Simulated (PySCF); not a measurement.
Identify the unknown among the candidates.

| technique | computed result |
| --- | --- |
| NMR, other nuclei | isotropic shieldings of nuclei other than C and H, by class: 869 (1 Cl) ppm [GIAO PBE0/pcSseg-1] |
| 1H NMR | chemical shifts (computed TMS as zero) by class: 3.27 (2 H), 1.65 (1 H), 1.02 (6 H) ppm [GIAO PBE0/pcSseg-1] |
| 13C NMR | chemical shifts (computed TMS as zero) by class: 57.7 (1 C), 36.4 (1 C), 22.2 (2 C) ppm [GIAO PBE0/pcSseg-1] |
| UV, first state | lowest singlet excitation: 7.45 eV (166 nm, f = 0.003) [TDDFT CAM-B3LYP/def2-SVPD] |
| Polarisability | 64.0 au [CAM-B3LYP/def2-SVPD] |
| Rotational structure | rotational constants A, B, C: 7.618, 2.171, 1.821 GHz [GFN2-xTB] |

The electronic properties come from PySCF, for the isolated species, density fitting. Levels stand in brackets. Isolated species at its GFN2-xTB geometry (one conformer only). NMR classes are plain means over equivalent atoms (diastereotopic ones count apart unless rotation or inversion swaps them), as if these changed places fast.

Question: Which candidate is it?
A. `CCCCCl`
B. `CC(C)(C)Cl`
C. `CC(C)CCl`
D. `CC[C@H](C)Cl`

Answer: C. It is `CC(C)CCl`. Numbering: `[CH3:1][CH:2]([CH3:3])[CH2:4][Cl:5]`. Its formula, C4H9Cl, gives 0 degrees of unsaturation, so no ring and no π bond. 4 carbons fall into 3 classes; from least to most shielded: sp3 C–Cl carbon [C4] (57.7 ppm), sp3 CH carbon [C2] (36.4 ppm), methyl carbon [C1/C3] (22.2 ppm, 2 C). Hydrogen classes from least to most shielded: 2 H on an sp3 C–Cl carbon, C4 (3.27 ppm, a mean of values up to 0.6 ppm apart in this geometry), 1 H on an sp3 CH carbon, C2 (1.65 ppm), 6 H on 2 methyl carbons, C1/C3 (1.02 ppm, a mean of values up to 1.7 ppm apart in this geometry). The other shieldings belong to: 869 ppm, alkyl chlorine [Cl5]. The optimised geometry has point group C1 and is an asymmetric top.

The others, at the same levels:
- `CC[C@H](C)Cl` fails: it has 4 carbon classes against 3; its computed 13C shifts are 66.3 (1 C), 38.0 (1 C), 29.1 (1 C), 14.9 (1 C) ppm, 1H shifts are 3.66 (1 H), 1.62 (1 H), 1.51 (3 H), 1.42 (1 H), 1.21 (3 H) ppm and rotational constant A is 4.649 GHz (against 7.618 GHz).
- `CCCCCl` fails: it has 4 carbon classes against 3; its computed 13C shifts are 50.6 (1 C), 41.7 (1 C), 25.6 (1 C), 16.7 (1 C) ppm, 1H shifts are 3.45 (2 H), 1.64 (2 H), 1.18 (2 H), 1.08 (3 H) ppm and rotational constant A is 16.834 GHz (against 7.618 GHz).
- `CC(C)(C)Cl` fails: it has 2 carbon classes against 3; its computed 13C shifts are 69.4 (1 C), 36.4 (3 C) ppm, 1H shifts are 1.59 (9 H) ppm and rotational constant A is 4.558 GHz (against 7.618 GHz).

Each candidate is one conformer, not necessarily the lowest. The conformers computed, where there is a choice (atom-mapped SMILES and torsion angles):
- `[CH3:1][CH:2]([CH3:3])[CH2:4][Cl:5]`: C1–C2–C4–Cl5 65°
- `[CH3:1][CH2:2][C@H:3]([CH3:4])[Cl:5]`: C1–C2–C3–C4 -176°
- `[CH3:1][CH2:2][CH2:3][CH2:4][Cl:5]`: C1–C2–C3–C4 180°, C2–C3–C4–Cl5 180°

Wall time of the runs with 14 atoms in the input: PBE0/pcSseg-1 NMR shielding (4 runs), 9.2 to 19 s each; TDDFT B3LYP/def2-SVPD, 18 s; TDDFT CAM-B3LYP/def2-SVPD, 25 s. They ran on one thread of Arm Neoverse N1 (where recorded). The times give a sense of scale, and aren't a controlled comparison. Some hosts were shared with other jobs, which can slow a run.
